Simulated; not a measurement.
fcc Au, treated with LDA (plane waves, PAW).

Run with plane-wave cutoff 520 eV, 18×18×18 k mesh, Fermi–Dirac smearing 0.1 eV, perturbation theory, force constants from a 6×6×6 q mesh, scalar-relativistic PAW data made under PBE.

Quasi-harmonic isothermal bulk modulus against temperature at zero pressure (zero-point motion included); the last value is withheld.

```csv
T (K),isothermal bulk modulus (GPa)
300,174.5
400,167.0
500,158.9
600,150.3
700,140.9
800,?
```

Q: Fit a straight line to the rows shown and predict the value at 800 K.

A: Means: 500 K and 158.32 GPa. Σ(T − T̄)(y − ȳ) = -8390.0 and Σ(T − T̄)² = 100000, so the slope is -0.0839 GPa/K. At 800 K: 158.32 + (-0.0839) × 300 = 133.1 GPa. The run gives 130.8 GPa.

Anharmonicity beyond the change of volume is left out, and so is the electrons' share.

The program is an electronic-structure code.
